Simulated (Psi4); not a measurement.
**[P2H3]− (SMILES [PH-]P): TPSS/aug-cc-pVDZ**

Aim: the vertical ionisation energy of [P2H3]− at TPSS/aug-cc-pVDZ, from 2 runs. 

The results are computed with Psi4 1.11.

## Step 1: The system as given

[P2H3]−: 5 atoms, total charge -1, spin state singlet. As SMILES, `[PH-]P`. The coordinates come from a GFN2-xTB relaxation. This is one conformer, not always the lowest.

Bond lengths: P1–P2 2.086 Å, P1–H3 1.369 Å, P2–H4 1.401 Å, P2–H5 1.400 Å. Angles: P1–P2–H4 101.9°, P1–P2–H5 101.8°, P2–P1–H3 90.4°, H4–P2–H5 88.6°.

## Step 2: Energy and gradient at TPSS/aug-cc-pVDZ

h3p2.py

```python
import psi4

psi4.set_memory('1600 MB')
psi4.set_num_threads(1)
psi4.core.set_output_file('output.dat', False)

m = psi4.geometry("""
-1 1
P      0.790170    -1.109400     0.143810
P     -0.477530     0.546260     0.076070
H      0.279530    -1.462550     1.364400
H     -0.983870     0.470170    -1.228180
H      0.391690     1.555520    -0.356110
symmetry c1
no_reorient
no_com
""")

psi4.set_options({
    'basis': 'aug-cc-pVDZ',
    'puream': True,
    'e_convergence': 1e-09,
    'd_convergence': 1e-08,
    'scf_type': 'pk',
    'dft_radial_points': 99,
    'dft_spherical_points': 590,
})

energy_value, wavefunction = psi4.gradient('TPSS', return_wfn=True)
psi4.oeprop(wavefunction, 'DIPOLE', 'QUADRUPOLE', 'MAYER_INDICES')
print('gradient / Eh bohr^-1')
print(energy_value.np.round(6))
print(f'energy = {wavefunction.energy():.10f} Eh')
```

The run is started by

```
$ python h3p2.py
```

output.dat:

```text
[...]
  Running in c1 symmetry.
[...]
  Nuclear repulsion =   83.733879812467507
[...]
  Multiplicity = 1
[...]
  Nalpha       = 17
  Nbeta        = 17
[...]
    Number of basis functions: 81
[...]
   @RKS iter   1:  -684.35287622715589   -5.00676e-02   6.15159e-03 ADIIS/DIIS
[...]
   @RKS iter  12:  -684.56729110908748   -1.35287e-11   8.29706e-09 DIIS
[...]
    Orbital Energies [Eh]
    ---------------------
    Doubly Occupied:
       1A    -76.421511     2A    -76.363128     3A     -6.180080
       4A     -6.124798     5A     -4.359439     6A     -4.358606
       7A     -4.354843     8A     -4.305602     9A     -4.302573
      10A     -4.298178    11A     -0.427195    12A     -0.305826
      13A     -0.161728    14A     -0.113315    15A     -0.099964
      16A     -0.011097    17A      0.038097
[...]
  @RKS Final Energy:  -684.56729110908748
   => Energetics <=
    Nuclear Repulsion Energy =             83.7338798124675066
    One-Electron Energy =               -1119.7062162202653326
    Two-Electron Energy =                 399.2683469173079516
    DFT Exchange-Correlation Energy =     -47.8633016185975251
    Empirical Dispersion Energy =           0.0000000000000000
    VV10 Nonlocal Energy =                  0.0000000000000000
    Total Energy =                       -684.5672911090874777
[...]
  -Total Gradient:
     Atom            X                  Y                   Z
    ------   -----------------  -----------------  -----------------
       1       -0.034067426384     0.024850398271     0.022170245071
       2        0.023604664907    -0.017353094644    -0.015140039209
       3        0.009734049746     0.012281189494    -0.030126022648
       4        0.012406327639    -0.000376414768     0.019103642678
       5       -0.011675944298    -0.019403929646     0.003992070923
[...]
 Multipole Moments:
 ------------------------------------------------------------------------------------
     Multipole            Electronic (a.u.)      Nuclear  (a.u.)        Total (a.u.)
 ------------------------------------------------------------------------------------
 L = 1.  Multiply by 2.5417464519 to convert [e a0] to [Debye]
 Dipole X            :         -8.9774989            8.2712368           -0.7062621
 Dipole Y            :         16.0449423          -14.8985252            1.1464171
 Dipole Z            :         -6.1440967            5.8171628           -0.3269339
 Magnitude           :                                                    1.3856277
 L = 2.  Multiply by 1.3450342976 to convert [e a0^2] to [Debye ang]
 Quadrupole XX       :        -80.6600403           49.9435243          -30.7165160
 Quadrupole XY       :         65.2703174          -61.8657812            3.4045362
[...]
```

On the terminal:

```text
gradient / Eh bohr^-1
[[-0.034067  0.02485   0.02217 ]
 [ 0.023605 -0.017353 -0.01514 ]
 [ 0.009734  0.012281 -0.030126]
 [ 0.012406 -0.000376  0.019104]
 [-0.011676 -0.019404  0.003992]]
energy = -684.5672911091 Eh
```

It took 29 s on 1 thread of Intel Xeon 6975P-C (Granite Rapids), shared host; peak memory 0.93 GiB.

## Step 3: Doublet neutral P2H3, same level

h3p2.in

```
memory 1.6 GB

molecule {
  0 2
  P      1.49320489    -2.09646216     0.27176151
  P     -0.90240092     1.03228179     0.14375147
  H      0.52823514    -2.76381894     2.57834232
  H     -1.85924484     0.88849253    -2.32092383
  H      0.74018683     2.93950678    -0.67295037
  units bohr
  symmetry c1
  no_reorient
  no_com
}

set {
  basis                aug-cc-pVDZ
  reference            uks
  puream               true
  e_convergence        1e-09
  d_convergence        1e-08
  scf_type             pk
  dft_radial_points    99
  dft_spherical_points 590
  maxiter              200
}

e_tot, wfn = gradient('tpss', return_wfn=True)
oeprop(wfn, 'LOWDIN_CHARGES', 'MULLIKEN_CHARGES', 'MAYER_INDICES', title='TPSS')
```

The run is started by

```
$ psi4 -n 1 h3p2.in h3p2.out
```

h3p2.out:

```text
[...]
  Running in c1 symmetry.
[...]
  Nuclear repulsion =   83.733879900091779
[...]
  Multiplicity = 2
[...]
  Nalpha       = 17
  Nbeta        = 16
[...]
    Number of basis functions: 81
[...]
   @UKS iter   1:  -684.42411484022603   -1.21306e-01   4.06166e-03 ADIIS/DIIS
[...]
   @UKS iter  13:  -684.50593069814204   -9.09495e-13   5.90878e-09 DIIS
[...]
   @S^2 Observed:                7.557376638E-01
[...]
    Orbital Energies [Eh]
    ---------------------
    Alpha Occupied:
       1A    -76.630472     2A    -76.617839     3A     -6.391784
       4A     -6.379790     5A     -4.574430     6A     -4.569049
       7A     -4.565869     8A     -4.558719     9A     -4.558539
      10A     -4.553625    11A     -0.658064    12A     -0.540652
      13A     -0.369614    14A     -0.344067    15A     -0.321241
      16A     -0.229746    17A     -0.221249
    Alpha Virtual:
      18A     -0.023965    19A     -0.018919    20A     -0.009456
      21A      0.004185    22A      0.029440    23A      0.031941
      24A      0.039266    25A      0.059024    26A      0.060396
[...]
  @UKS Final Energy:  -684.50593069814204
   => Energetics <=
    Nuclear Repulsion Energy =             83.7338799000917788
    One-Electron Energy =               -1112.1607346593964394
    Two-Electron Energy =                 391.5798192163596241
    DFT Exchange-Correlation Energy =     -47.6588951551970297
    Empirical Dispersion Energy =           0.0000000000000000
    VV10 Nonlocal Energy =                  0.0000000000000000
    Total Energy =                       -684.5059306981420377
[...]
 Multipole Moments:
 ------------------------------------------------------------------------------------
     Multipole            Electronic (a.u.)      Nuclear  (a.u.)        Total (a.u.)
 ------------------------------------------------------------------------------------
 L = 1.  Multiply by 2.5417464519 to convert [e a0] to [Debye]
 Dipole X            :         -8.2575340            8.2712367            0.0137027
 Dipole Y            :         14.9284836          -14.8985252            0.0299584
 Dipole Z            :         -5.8845095            5.8171628           -0.0673467
 Magnitude           :                                                    0.0749723
[...]
  -Total Gradient:
     Atom            X                  Y                   Z
    ------   -----------------  -----------------  -----------------
       1       -0.040354421133     0.027714139350     0.028204101841
       2        0.041455314610    -0.037566113153    -0.018222410768
       3        0.009087959080     0.012047768586    -0.028454414681
       4        0.005181145965     0.007042980530     0.015567147417
       5       -0.015367895456    -0.009241041766     0.002905383495
[...]
  Mulliken Charges: (a.u.)
   Center  Symbol    Alpha    Beta     Spin     Total
       1     P     8.26931  7.13011  1.13920 -0.39942
       2     P     7.88015  7.99063 -0.11047 -0.87078
       3     H     0.19538  0.31698 -0.12160  0.48764
       4     H     0.32834  0.28064  0.04770  0.39101
       5     H     0.32681  0.28164  0.04517  0.39155
   Total alpha = 17.00000, Total beta = 16.00000, Total charge =  0.00000
  Lowdin Charges: (a.u.)
   Center  Symbol    Alpha    Beta     Spin     Total
       1     P     7.70506  6.90944  0.79562  0.38551
[...]
```

It took 42 s on 1 thread of Intel Xeon 6975P-C (Granite Rapids), shared host; peak memory 0.95 GiB.

## Step 4: Results

Level: TPSS/aug-cc-pVDZ.

| quantity | value |
| --- | --- |
| singlet [P2H3]−: total energy | -684.56729 Eh |
| singlet [P2H3]−: HOMO energy | 1.04 eV |
| singlet [P2H3]−: LUMO energy | 3.00 eV |
| singlet [P2H3]−: HOMO–LUMO gap (to an unbound level, set by the basis) | 1.97 eV |
| singlet [P2H3]−: largest force on an atom | 2.450 eV/Å |
| doublet neutral P2H3: total energy | -684.50593 Eh |
| doublet neutral P2H3: dipole moment | 0.19 D |
| doublet neutral P2H3: HOMO energy (highest over α and β) | -5.91 eV |
| doublet neutral P2H3: LUMO energy (lowest over α and β) | -4.42 eV |
| doublet neutral P2H3: ⟨S²⟩ | 0.756 |
| doublet neutral P2H3: largest force on an atom | 3.026 eV/Å |
| vertical detachment energy (to the doublet neutral) | 1.670 eV |

What this shows: Removing an electron at fixed nuclei costs 1.67 eV (39 kcal/mol). The largest force (singlet [P2H3]−) is 2.45 eV/Å: the shape isn't a stationary point for this species at this level. −ε(HOMO) before ionisation, -1.04 eV, is 2.71 eV below this ionisation energy. The HOMO (singlet [P2H3]−) lies at positive energy, 1.04 eV, as semi-local functionals often give for anions; only total energies tell whether the electron is bound. Mulliken charges (doublet neutral P2H3) run from -0.87 on P2 to +0.49 on H3; in a basis this large or diffuse they mean little.
